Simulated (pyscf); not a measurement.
HN=Si(Cl)–Cl (SMILES N=[Si](Cl)Cl) + H₂ (SMILES [H][H]) → Cl–Si:–Cl (SMILES Cl[Si]Cl) [singlet] + NH₃ (SMILES N), a concerted two-bond exchange (singlet surface; N–Si, H–H broken, H–N, H–N formed). Single points on ωB97X-D3(BJ)/def2-SVP structures (PySCF, gas phase). Energies in kJ/mol from the separated reactants.

Small-basis levels: PySCF, no dispersion term, spherical d functions. AM1 to PM7: differences of heats of formation from MOPAC, which are fitted to 298 K values and so differ in kind from electronic energies by zero-point and thermal terms. GFN2-xTB: tblite. Cost: rough CPU time at the saddle relative to B3LYP/6-31G*, from one job on a shared machine.

| level | barrier | reaction energy | cost |
|---|---|---|---|
| HF/3-21G | 191.4 | -163.0 | 0.09 |
| HF/6-31G* | 310.1 | -98.7 | 0.1 |
| MP2/6-31G* | 253.0 | -29.8 | 0.2 |
| SVWN5/6-31G* | 120.8 | -51.1 | 1 |
| BP86/6-31G* | 163.6 | -57.0 | 2 |
| PBE/6-31G* | 158.3 | -56.0 | 2 |
| B3LYP/LANL2DZ | 127.4 | -120.0 | 0.6 |
| B3LYP/6-31G* | 196.4 | -67.3 | 1 |
| M06-2X/6-31G* | 215.9 | -67.2 | 2 |
| PBE/def2-SVP | 139.6 | -63.8 | 2 |
| GFN2-xTB | 223.3 | +42.7 | – |
| AM1 | 276.2 | +88.7 | – |
| ωB97M-D3(BJ)/def2-TZVP | 229.1 | -62.0 | – |

Against the last row the barrier runs from -108.3 (SVWN5/6-31G*) to +81.1 kJ/mol (HF/6-31G*). ωB97M-D3(BJ)/def2-TZVP has limits of its own. On the product side the descent ends in an adduct with a N–Si contact, 108.9 kJ/mol under the separated species and 397.1 kJ/mol under the saddle at ωB97X-D3(BJ)/def2-TZVP. What is counted as broken (N–Si) persists as a longer contact in the product adduct; parting that adduct is a step of its own. At ωB97X-D3(BJ)/def2-TZVP the barrier from the zero used here is 243.4 kJ/mol. The same reactants have a lower exit, to H₂N–SiH(Cl)–Cl (barrier +68.9 kJ/mol at ωB97M-D3(BJ)/def2-TZVP, against +229.1 kJ/mol here). One saddle was located; it need not be the lowest between these sides. One closed-shell reference is unstable to symmetry breaking; treat the single-reference values with care.
